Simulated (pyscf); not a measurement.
`[NH2][Ta]([NH2])([NH2])([NH2])[OH]` → `[NH]=[Ta]([NH2])([NH2])[NH2]` + `[OH2]`, an elimination (singlet surface; H–N, O–Ta broken, H–O formed). PySCF, gas phase, ωB97X-D3(BJ)/def2-SVP geometries. Energies in eV from the reactant's lowest minimum found.

Small-basis levels: PySCF, no dispersion term, spherical d functions. AM1 to PM7: differences of heats of formation from MOPAC, which are fitted to 298 K values and so differ in kind from electronic energies by zero-point and thermal terms. GFN2-xTB: tblite. Cost: rough CPU time at the saddle relative to B3LYP/6-31G*+LANL2DZ, from one job on a shared machine.

```csv
level,barrier,reaction energy,cost
HF/6-31G*+LANL2DZ,2.06,+1.46,0.1
MP2/6-31G*+LANL2DZ,1.48,+1.25,0.1
SVWN5/6-31G*+LANL2DZ,1.08,+1.84,1
B3LYP/LANL2DZ,1.63,+1.71,0.8
B3LYP/6-31G*+LANL2DZ,1.43,+1.36,1
M06-2X/6-31G*+LANL2DZ,1.44,+1.56,3
B3LYP/6-311+G**+LANL2DZ,1.49,+1.10,2
PBE/def2-SVP,1.20,+1.42,3
B3LYP/def2-SVP,1.42,+1.42,2
GFN2-xTB,1.67,+1.56,–
PM6,1.02,+0.18,–
PM7,0.48,-1.33,–
ωB97M-D3(BJ)/def2-TZVP,1.57,+1.44,–
```

Against the last row the barrier runs from -1.09 (PM7) to +0.48 eV (HF/6-31G*+LANL2DZ). At SVWN5/6-31G*+LANL2DZ, B3LYP/LANL2DZ, M06-2X/6-31G*+LANL2DZ, PBE/def2-SVP this geometry lies under the separated products. That alone doesn't rule out a barrier, since the step ends in an adduct bound against them. The entries are single points on another level's saddle. ωB97M-D3(BJ)/def2-TZVP has limits of its own. On the product side the descent ends in an adduct with a O–Ta contact, 0.47 eV under the separated species and 0.52 eV under the saddle at ωB97X-D3(BJ)/def2-TZVP. What is counted as broken (O–Ta) persists as a longer contact in the product adduct; parting that adduct is a step of its own. One saddle was located; it need not be the lowest between these sides. In the def2 sets elements past Kr carry core potentials, without spin-orbit coupling.
